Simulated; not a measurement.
System: cubic perovskite KNbO3 (cubic high-temperature phase). Method: LDA (plane waves, PAW).

The run printed, among other lines:

```
Crystal: 5 atoms, lattice volume = 64.268 Å³
Basis set: ecut = 520 eV, 1743 PW (Γ), exchange–correlation on 60×60×60 points (8 copies of the dense FFT grid, shifted against one another)
Bands: 25, of which v1, the nominal top of the filled ones, is band 20 counted from 1 (19 counted from 0)
Symmetry: 48 space group operations
Space group: Pm-3m (ITA 221), of the structure as read, at distance tolerance 4.0e-5 Å
k-points: 35 of 512
Functional: x = slater, c = lda
SCF iter   1: F=—  HF=-7610.297776 eV  |F-HF|=—  |Δ(HF+E_count)|=         —  Δρ=1.80e-2  dr2=1.89e-1
SCF iter   2: F=—  HF=-7610.262688 eV  |F-HF|=—  |Δ(HF+E_count)|=   3.51e-2  Δρ=7.55e-3  dr2=2.73e-2
  ...
SCF iter   7: F=—  HF=-7610.255845 eV  |F-HF|=—  |Δ(HF+E_count)|=   1.69e-6  Δρ=4.41e-6  dr2=1.55e-8
SCF iter   8: F=-7610.255845 eV  HF=-7610.255845 eV  |F-HF|=1.64e-11  |Δ(HF+E_count)|=   2.31e-9  Δρ=1.00e-6  dr2=3.59e-10
SCF 1 converged in 8 iterations: F = -7610.255845 eV  dr2 = 3.59e-10
SCF converged after 8 iterations
Free energy (F): -7610.255845 eV
Internal energy: -7610.255845 eV  (E = F + TS)
E sigma→0 (E₀):  -7610.255845 eV
Fermi energy:    8.735091 eV
--- Forces (eV/Å), atoms counted from 1 ---
  atom   1  K     -0.00000000    -0.00000000     0.00000000
  atom   2  Nb     0.00000000    -0.00000000    -0.00000000
  atom   3  O      0.00000000    -0.00000000     0.00000000
  atom   4  O      0.00000000     0.00000000    -0.00000000
  atom   5  O      0.00000000     0.00000000     0.00000000
--- Stress (GPa, compression-positive) ---
       -7.367550       0.000000       0.000000
        0.000000      -7.367550      -0.000000
       -0.000000      -0.000000      -7.367550
  P = ⅓ Tr σ = -7.3676 GPa (-73.676 kbar)
```

Write an input file that produces this run.

This is not unique; one that fits is 
Input:
```yaml
crystal:
  lattice:
    - [4.005582769, 0.0, 0.0]
    - [0.0, 4.005582769, 0.0]
    - [0.0, 0.0, 4.005582769]
  atoms:
    - { symbol: K, position: [0.0, 0.0, 0.0] }
    - { symbol: Nb, position: [0.5, 0.5, 0.5] }
    - { symbol: O, position: [0.5, 0.0, 0.5] }
    - { symbol: O, position: [0.0, 0.5, 0.5] }
    - { symbol: O, position: [0.5, 0.5, 0.0] }
basis:
  ecutwfc: 520
  ecutrho_ratio: 4
  xc_grid: 2
kpoints:
  mp_grid: { grid: [8, 8, 8] }
hamiltonian:
  xc: lda
  dispersion: none
  pseudopotentials: { kind: paw }
scf:
  occupations: { method: fermi_dirac, width: 0.01 }
  convergence: { dr2_threshold: 0.0000000005 }
output:
  forces: true
  stress: true
  eigenvalues: true
```

The cell is one volume of an energy–volume scan, off the minimum.

The PAW data were made under PBE.

Note: this is a single point with no relaxation. The forces vanish by symmetry, so the cell can be a saddle point above a distorted one.

The result took roughly 4 core-seconds.

The program is an electronic-structure code.
